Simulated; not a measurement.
Name a neutral molecule of C, N and H with size of the dipole moment (PBE/def2-TZVPP) between 4.05 and 4.35 D and HOMO energy (PBE0/def2-TZVPP) between -8.00 and -7.70 eV (PBE0-D4/def2-TZVP geometry).

`C/C=C\C#N` (4.18 D, -7.97 eV); `N#CC1C=CCC1` (4.16 D, -7.73 eV). Other molecules can fit too; these were computed, each in one conformer that needn't be the lowest.

Wall times of runs on species here: PBE0-D4/def2-TZVP vibrational analysis (2 runs), 76 s to 1.7 min each. They ran on 2 to 4 threads of AMD EPYC 7R13 or AMD EPYC 7R43, plus one NVIDIA H100 GPU for one of the runs. Shared hosts and GPUs; development build.
